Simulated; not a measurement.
The input, for the program:

```yaml
crystal:
  periodic: [false, false, false]
  atoms:
    - {symbol: B, position_ang: [0.000000, 0.000000, 0.000000]}
    - {symbol: Ga, position_ang: [0.000000, 0.000000, 2.808000]}
basis:
  gaussian: {orbitals: cc-pVDZ, fitting: {mean_field: def2-universal-jkfit}}
magnetization: {spin_polarized: false, initial_magnetization: 2}
correlation: {method: fic_mrcisd_q, electrons: outside_noble_gas, active_space: {window: {electrons: 40, orbitals: 30}}}
```

```sh
$ dft run in.yaml --threads 1 --pin off --events-out ev --progress --plain --max-ram 2393MiB
```

(1) One thing in this input was set wrong on purpose, beside settings that are merely unusual. What is the gravest fault, and what does the program do?

Answers

(1) Impossible active window. How the run ends: stopped by an error.
```
341 factors; integrals over basis functions are off by at most 5.8e-2 eV
mean field evaluation 1: about -53000.1890 eV, gradient 3.4e0 eV
mean field evaluation 2: about -53000.4417 eV, gradient 2.3e0 eV
mean field evaluation 4: about -53000.5627 eV, gradient 9.2e-1 eV
mean field evaluation 8: about -53000.6342 eV, gradient 1.1e-2 eV
mean field evaluation 16: about -52995.3150 eV, gradient 5.5e-3 eV
mean field evaluation 32: about -53000.1219 eV, gradient 1.2e-6 eV
mean field evaluation 64: about -53000.6305 eV, gradient 3.9e-1 eV
mean field evaluation 96: about -52999.9087 eV, gradient 2.8e0 eV
mean field evaluation 128: about -53000.1219 eV, gradient 1.2e-6 eV
mean field -53000.63421227 eV, -1947.7373821807 hartree, gradient 2.6e-6 eV, S^2 2.000000; 17 other end points of the search recorded, 0 dependent functions left out
reference -53000.63421227 eV, -1947.7373821807 hartree; 19, 17 occupied and 22, 24 virtual orbitals, 341 factors
Error: 40 electrons in 30 orbitals form no window around the highest filled level of the reference
```

The run behind this (2 atoms in its input) lasted 1.8 s of wall time on one thread of Arm Neoverse V2. The host was shared with other jobs. The program was a development build.
